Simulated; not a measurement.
Computed with an electronic-structure code on PBE0-D4/def2-TZVP structures; ΔE is electronic, products minus reactants. CBS: MP2 limit from def2 TZ/QZ plus the TZ coupled-cluster correction, frozen cores. This one scheme is used for every species. Functionals use def2-TZVPP. One conformer a species, not always the lowest.

`CC(C)CC(C)O` + H₂ → `CCCC(C)O` + CH₄  (hydrogenolysis of a C–C bond)

`CC(C)CC(C)O`:

Z-matrix (Å, degrees):
```
C
C 1 1.521
H 1 1.093 2 111.3
H 1 1.093 2 111.4 3 120.4
H 1 1.095 2 110.9 3 -119.7
C 2 1.526 1 109.9 3 -177.3
C 2 1.522 1 110.6 3 58.0
H 2 1.095 1 108.4 3 -60.3
C 6 1.516 2 115.4 1 175.8
H 6 1.097 2 109.3 1 -62.1
H 6 1.097 2 109.0 1 54.3
H 7 1.092 2 111.9 1 -174.4
H 7 1.093 2 110.8 1 -54.5
H 7 1.095 2 110.9 1 64.9
C 9 1.516 6 111.8 2 -178.5
O 9 1.420 6 107.1 2 -56.6
H 9 1.100 6 108.9 2 61.5
H 15 1.093 9 110.3 6 59.8
H 15 1.094 9 111.1 6 179.9
H 15 1.093 9 110.9 6 -60.5
H 16 0.960 9 108.3 6 -176.9
```

H₂:

Z-matrix (Å, degrees):
```
H
H 1 0.746
```

`CCCC(C)O`:

```xyz
18

C     0.000    0.388   -2.504
C    -0.444   -0.113   -1.141
C     0.335    0.526   -0.002
C    -0.153    0.153    1.390
C     0.014   -1.314    1.712
O     0.571    0.863    2.384
H    -0.566   -0.086   -3.309
H    -0.140    1.470   -2.591
H     1.059    0.180   -2.674
H    -1.513    0.086   -1.005
H    -0.329   -1.201   -1.100
H     1.398    0.269   -0.078
H     0.273    1.619   -0.106
H    -1.223    0.410    1.462
H    -0.291   -1.506    2.742
H     1.062   -1.607    1.604
H    -0.594   -1.935    1.052
H     0.543    1.798    2.166
```

CH₄:

```xyz
5

C     0.000    0.000    0.000
H    -0.786   -0.009   -0.755
H     0.889    0.481   -0.407
H     0.240   -1.023    0.287
H    -0.343    0.552    0.875
```

| level | ΔE (kJ/mol) |
| --- | --- |
| PBE-D4 | -62.4 |
| r2SCANh-D4 | -64.4 |
| r2SCANh | -67.0 |
| SCS-MP2/def2-TZVPP | -61.7 |

(1) What does CCSD(T)/CBS give? (Estimate.)

Largest T1 diagnostic among the species: 0.009.

Results:

(1) Computed: -60.3 kJ/mol. The listed levels differ from it by -2.1, -4.1, -6.7, -1.4 kJ/mol.

The D4 term adds +12.3 kJ/mol with B3LYP and +7.0 kJ/mol with PBE0; it sums over pairs of atoms, weighted by their polarisabilities, and B3LYP, whose exchange is more repulsive, gets the larger term. In def2-TZVPP, CCSD(T) changes the Hartree–Fock value by +26.1 kJ/mol (the triples alone add +4.7 kJ/mol) and MP2 changes it by +30.7 kJ/mol.

CCSD(T)/CBS has its own doubt, a few kJ/mol and more with outer-core shells, so smaller differences from it don't rank the levels.

B3LYP here is the variant with VWN-RPA as its local correlation; programs differ in this.

Wall times of runs on species here (2 to 21 atoms): PBE0-D4/def2-TZVP vibrational analysis (2 runs), 0.15 to 1.7 s each on 2 threads; PBE-D4/def2-TZVPP single point (4 runs), 0.1 to 10 s each on 2 threads, plus one NVIDIA H100 GPU for 2 of the runs; PBE0-D4/def2-TZVPP single point (4 runs), 0.05 to 12 s each on 2 threads, plus one NVIDIA H100 GPU for 2 of the runs; r2SCANh-D4/def2-TZVPP single point (4 runs), 0.2 to 11 s each on 2 threads, plus one NVIDIA H100 GPU for 2 of the runs; CCSD(T)/def2-TZVPP single point (4 runs), 0.1 to 21 s each on 2 threads, plus one NVIDIA H100 GPU for 2 of the runs; PBE0-D4/def2-TZVP relaxation (4 runs), 0.15 to 32 s each on 2 threads, plus one NVIDIA H100 GPU for 2 of the runs. The processor was AMD EPYC 7R13 (where recorded). Some hosts and some GPUs were shared with other jobs. The program was a development build.
